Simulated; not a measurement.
System: C2H3S, charge 0, doublet. C2H3S (SMILES [CH]1CS1, doublet).
B3LYP-D3(BJ)/def2-TZVP minimum from the program:
```xyz
6

C      0.0474    -0.7340    -0.7608
S     -0.0518    -0.0564     0.8225
C     -0.0222     0.7126    -0.8693
H      0.7760    -1.4417    -1.1277
H      0.8631     1.2990    -1.0997
H     -0.9618     1.1741    -1.1517
```
Charge 0, spin multiplicity 2.

Total energies in hartree. Open shells are spin-unrestricted; no spin-orbit coupling. Cores are frozen in correlated methods. No relativity. Where a partner has so few electrons that a lower coupled-cluster level is exact, that level stands in.

```tsv
species	HF/cc-pV(T+d)Z	CCSD(T)/cc-pV(T+d)Z	HF/cc-pV(Q+d)Z	CCSD(T)/cc-pV(Q+d)Z	CCSD(T)/cc-pV(D+d)Z	CCSDT(Q)/cc-pV(D+d)Z
1: C2H3S (SMILES [CH]1CS1, doublet)	-474.97450	-475.51263	-474.98303	-475.55267	-475.37413	-475.37638
2: C (triplet)	-37.69157	-37.78076	-37.69331	-37.78654	-37.76038	-37.76071
3: S (triplet)	-397.50938	-397.65444	-397.51264	-397.66785	-397.60412	-397.60456
4: H (doublet)	-0.49981	-0.49981	-0.49995	-0.49995	-0.49928	-0.49928
```

Q: Work out the atomisation energy (electronic, to ground-state atoms) in kcal/mol: take Hartree-Fock from cc-pV(Q+d)Z, extrapolate the CCSD(T) correlation energy as X^-3 (X = 3, 4), and add CCSDT(Q) - CCSD(T) in cc-pV(D+d)Z. 1 hartree = 627.51 kcal/mol.

A: 
Species 1: correlation (64·(-0.56964) - 27·(-0.53813))/37 = -0.59263; step -0.00225; E1 = -474.98303 + (-0.59263) + (-0.00225) = -475.57791
Species 2: correlation (64·(-0.09323) - 27·(-0.08919))/37 = -0.09618; step -0.00033; E2 = -37.69331 + (-0.09618) + (-0.00033) = -37.78982
Species 3: correlation (64·(-0.15521) - 27·(-0.14506))/37 = -0.16262; step -0.00044; E3 = -397.51264 + (-0.16262) + (-0.00044) = -397.67570
Species 4: correlation (64·(0.00000) - 27·(0.00000))/37 = 0.00000; step +0.00000; E4 = -0.49995 + (0.00000) + (+0.00000) = -0.49995
-1·E1 +2·E2 +1·E3 +3·E4 = 0.82272 hartree = 516.3 kcal/mol.
